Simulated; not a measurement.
CHCl$_{3}$, triplet, at the geometry of the source list (a higher spin typed on purpose: for a closed-shell molecule this is an excited state); CCSD(T)/STO-3G.

Here is a job for the program.
Input:
```yaml
crystal:
  periodic: [false, false, false]
  atoms:
    - {symbol: Cl, position_ang: [-0.80000000, 1.48110000, -0.43510000]}
    - {symbol: C, position_ang: [0.00290000, 0.00110000, 0.11580000]}
    - {symbol: Cl, position_ang: [-0.90250000, -1.42970000, -0.40560000]}
    - {symbol: Cl, position_ang: [1.66890000, -0.06370000, -0.48340000]}
    - {symbol: H, position_ang: [0.03060000, 0.01120000, 1.20840000]}
basis:
  gaussian:
    orbitals: STO-3G
magnetization: {spin_polarized: true, initial_magnetization: 2}
correlation: {method: ccsd_t}
```

Q: What does the program print? Leave out banner, timings and long lists.

A: 
```
Functional definition: HF
377 factors; integrals over basis functions are off by at most 2.7e-5 eV
mean field evaluation 1: about -38128.9788 eV, gradient 1.9e1 eV
mean field evaluation 2: about -38129.1523 eV, gradient 1.9e1 eV
mean field evaluation 4: about -38132.5719 eV, gradient 1.7e0 eV
mean field evaluation 8: about -38132.6524 eV, gradient 1.7e-2 eV
mean field evaluation 16: about -38133.8537 eV, gradient 5.7e0 eV
mean field evaluation 32: about -38134.4910 eV, gradient 1.8e-6 eV
mean field evaluation 64: about -38133.3806 eV, gradient 6.1e0 eV
mean field evaluation 96: about -38134.4909 eV, gradient 1.4e-9 eV
mean field evaluation 128: about -38133.3765 eV, gradient 3.2e0 eV
mean field evaluation 160: about -38134.4960 eV, gradient 2.5e-2 eV
mean field evaluation 192: about -38134.4900 eV, gradient 1.9e-1 eV
mean field evaluation 224: about -38127.0241 eV, gradient 9.2e0 eV
mean field evaluation 256: about -38133.0140 eV, gradient 2.8e-3 eV
mean field evaluation 288: about -38132.8452 eV, gradient 2.2e-1 eV
mean field evaluation 320: about -38132.8592 eV, gradient 1.7e-3 eV
mean field evaluation 352: about -38132.7191 eV, gradient 2.9e0 eV
mean field evaluation 384: about -38132.6904 eV, gradient 3.6e0 eV
mean field evaluation 416: about -38132.6838 eV, gradient 2.4e-1 eV
mean field evaluation 448: about -38131.3593 eV, gradient 4.3e-2 eV
mean field evaluation 480: about -38132.6976 eV, gradient 6.8e-3 eV
mean field evaluation 512: about -38131.4388 eV, gradient 2.8e-1 eV
mean field evaluation 544: about -38131.5812 eV, gradient 1.5e0 eV
mean field evaluation 576: about -38131.1600 eV, gradient 2.4e0 eV
mean field evaluation 608: about -38132.9964 eV, gradient 9.2e-1 eV
mean field evaluation 640: about -38131.4909 eV, gradient 7.7e-2 eV
mean field -38134.49095157 eV, -1401.4166939839 hartree, gradient 1.8e-6 eV, S^2 2.005900; 19 other end points of the search recorded, 0 dependent functions left out
determinant -38134.49095157 eV, -1401.4166939839 hartree, with singles and doubles -38136.65644035 eV, -1401.4962742287 hartree
determinant -38134.49091386 eV, -1401.4166925979 hartree, with singles and doubles -38136.65625545 eV, -1401.4962674339 hartree
determinant -38134.49041691 eV, -1401.4166743356 hartree, with singles and doubles -38136.64569607 eV, -1401.4958793837 hartree
determinant -38134.48980962 eV, -1401.4166520180 hartree, with singles and doubles -38136.65531503 eV, -1401.4962328741 hartree
[...]
determinant -38132.69756094 eV, -1401.3507880937 hartree, with singles and doubles -38135.74707618 eV, -1401.4628557118 hartree
determinant -38132.64991208 eV, -1401.3490370306 hartree, with singles and doubles -38136.18535835 eV, -1401.4789622845 hartree
determinant -38132.05336110 eV, -1401.3271141863 hartree, with singles and doubles -38135.51406217 eV, -1401.4542926049 hartree
determinant -38131.66994984 eV, -1401.3130240824 hartree, with singles and doubles -38135.15019984 eV, -1401.4409209110 hartree
determinant -38131.35925993 eV, -1401.3016064387 hartree, with singles and doubles -38134.55999194 eV, -1401.4192311705 hartree
determinant -38134.49095157 eV, -1401.4166939839 hartree, with singles and doubles -38136.65724614 eV, -1401.4963038411 hartree
determinant -38134.49091386 eV, -1401.4166925979 hartree, with singles and doubles -38136.65724594 eV, -1401.4963038337 hartree
determinant -38134.49041691 eV, -1401.4166743356 hartree, with singles and doubles -38136.65805244 eV, -1401.4963334718 hartree
determinant -38134.48980962 eV, -1401.4166520180 hartree, with singles and doubles -38136.65628059 eV, -1401.4962683578 hartree
determinant -38134.48666412 eV, -1401.4165364231 hartree, with singles and doubles -38136.70122869 eV, -1401.4979201700 hartree
determinant -38133.67496553 eV, -1401.3867070500 hartree, with singles and doubles -38136.64203143 eV, -1401.4957447105 hartree
determinant -38133.01407442 eV, -1401.3624197495 hartree, with singles and doubles -38136.36872175 eV, -1401.4857007651 hartree
determinant -38133.01404350 eV, -1401.3624186134 hartree, with singles and doubles -38136.36869304 eV, -1401.4856997100 hartree
determinant -38132.85916810 eV, -1401.3567270474 hartree, with singles and doubles -38136.17556899 eV, -1401.4786025323 hartree
determinant -38132.64991208 eV, -1401.3490370306 hartree, with singles and doubles -38136.16958779 eV, -1401.4783827271 hartree
16 core orbitals not correlated
reference -38134.48666412 eV, -1401.4165364231 hartree; 14, 12 occupied and 3, 5 virtual orbitals, 377 factors
second order -1.63581562 eV of doubles, -0.00000000 eV of singles
cycle   1  -2.21456219 eV  change    2.4e-6 eV  update   8.3e-6
perturbative correction -0.06104631 eV, -0.0022434103 hartree
Total energy: -38136.76227262 eV, -1401.5001634928 hartree
```
